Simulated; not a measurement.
Wurtzite ZnSe (metastable phase) was calculated with PBE-D3(BJ) (plane waves, PAW).

Run with plane-wave cutoff 520 eV, 12×12×6 k mesh (along the axes of the cell as run), Fermi–Dirac smearing 0.01 eV, scalar-relativistic PAW data made under PBE.

A third-order Birch–Murnaghan fit to the energies gives V0 = 22.629 Å³/atom, B0 = 62.8 GPa, B′ = 4.5.

```json
[
 {"V (Å³/atom)": "21.725", "P (GPa)": "…"},
 {"V (Å³/atom)": "22.178", "P (GPa)": "…"},
 {"V (Å³/atom)": "22.630", "P (GPa)": "-0.002"},
 {"V (Å³/atom)": "23.083", "P (GPa)": "…"},
 {"V (Å³/atom)": "23.535", "P (GPa)": "…"}
]
```

Q: Estimate the withheld pressures from this fit; the answers are the runs' own values.

A: 
- 21.725, P (GPa): 2.808
- 22.178, P (GPa): 1.326
- 23.083, P (GPa): -1.192
- 23.535, P (GPa): -2.256

The formula P = (3/2) B0 (x^(7/3) − x^(5/3)) [1 + (3/4)(B′ − 4)(x^(2/3) − 1)] with x = V0/V meets the computed pressures within 0.01 GPa when these rounded values are put in.

Shape and atoms are relaxed at each volume.

Note: the bulk modulus comes from volumes at which shape and atoms were relaxed.

Static lattice: no zero-point or thermal effects.
